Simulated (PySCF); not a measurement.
Gas-phase reaction: 2 vinylsilane → 2 SiH2 + C4H8 (1-butene)

Energies from PySCF (xtb for GFN2), thermal terms from the rigid-rotor harmonic-oscillator model, ideal gas at 1 bar. † marks an energy on the PBE0/def2-TZVP geometry and frequencies; other levels use their own. MP2 freezes the core. All species are closed-shell singlets. MP2 isn't extrapolated to the basis-set limit.

MP2/def2-SVP† gives ΔH°(298 K) = 345 kJ.

Problem. What do PBE0/def2-QZVP†, GFN2-xTB, MP2/def2-TZVPP† give?

Solution. PBE0/def2-QZVP†: 354 kJ; GFN2-xTB: 260 kJ; MP2/def2-TZVPP†: 372 kJ. For scale, ΔH°(298 K) is 345 kJ at this level, 342 kJ at ωB97M-V/def2-TZVP†, and runs from 260 to 383 kJ over the 19 levels computed.
